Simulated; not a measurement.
Input (r2SCAN/def2-TZVP):

Input:
```yaml
crystal:
  periodic: [false, false, false]
  atoms:
    - {symbol: Cl, position_ang: [-0.00000000, -0.00000000, -1.00677069]}
    - {symbol: Cl, position_ang: [0.00000000, 0.00000000, 1.00677069]}
basis:
  gaussian:
    orbitals: def2-TZVP
hamiltonian:
  xc: {name: r2SCAN}
relax: {f_tol: 0.003, max_steps: 100}
```

End of the output:

```
reference -25043.39998060 eV, -920.3279742608 hartree; 17, 17 occupied and 57, 57 virtual orbitals, 512 factors
relax step   1: F+E_penalty+E_count = -25043.39997462 eV  Δ(F+E_penalty+E_count) = +0.000e0 eV  max|allowed force component| = 3.254e-1 eV/Å  Δτ_max = 0.0000 Å  (25 SCF iters, accepted)
these checks for a lower state are left out or cut short: starts, cluster_reference, orbital_swaps, neighbouring_geometries, increment
integrals: 0.02 GiB planned
512 factors; their error is unknown
mean field: 0.14 GiB planned
mean field evaluation 16: about -25043.4028 eV, gradient 7.6e-2 eV
mean field -25043.40279401 eV, -920.3280776519 hartree, gradient 2.2e-5 eV, S^2 0.000000; 0 other end points of the search recorded, 0 dependent functions left out
the calculation of the forces begins
reference -25043.40279999 eV, -920.3280778714 hartree; 17, 17 occupied and 57, 57 virtual orbitals, 512 factors
relax step   2: F+E_penalty+E_count = -25043.40279401 eV  Δ(F+E_penalty+E_count) = -2.819e-3 eV  max|allowed force component| = 5.816e-3 eV/Å  Δτ_max = 0.0084 Å  (27 SCF iters, accepted)
these checks for a lower state are left out or cut short: starts, cluster_reference, orbital_swaps, neighbouring_geometries, increment
integrals: 0.02 GiB planned
512 factors; their error is unknown
mean field: 0.14 GiB planned
mean field -25043.40279487 eV, -920.3280776834 hartree, gradient 1.4e-5 eV, S^2 0.000000; 0 other end points of the search recorded, 0 dependent functions left out
the calculation of the forces begins
reference -25043.40280084 eV, -920.3280779028 hartree; 17, 17 occupied and 57, 57 virtual orbitals, 512 factors
relax step   3: F+E_penalty+E_count = -25043.40279487 eV  Δ(F+E_penalty+E_count) = -8.559e-7 eV  max|allowed force component| = 3.414e-5 eV/Å  Δτ_max = 0.0001 Å  (19 SCF iters, accepted)
integrals: 0.02 GiB planned
512 factors; their error is unknown
mean field: 0.14 GiB planned
mean field evaluation 32: about -25043.4054 eV, gradient 3.3e-1 eV
mean field -25043.40279487 eV, -920.3280776834 hartree, gradient 1.4e-5 eV, S^2 0.000000; 1 other end points of the search recorded, 0 dependent functions left out
the calculation of the forces begins
reference -25043.40280084 eV, -920.3280779028 hartree; 17, 17 occupied and 57, 57 virtual orbitals, 512 factors
Total energy: -25043.40280084 eV, -920.3280779028 hartree
Atom 0 at     0.000000     0.000000    -0.998216 Å, force    -0.000000    -0.000000    -0.000034 eV/Å
Atom 1 at    -0.000000    -0.000000     0.998216 Å, force     0.000000     0.000000     0.000034 eV/Å
Dipole moment:     0.000000    -0.000000    -0.000000 e Å
```
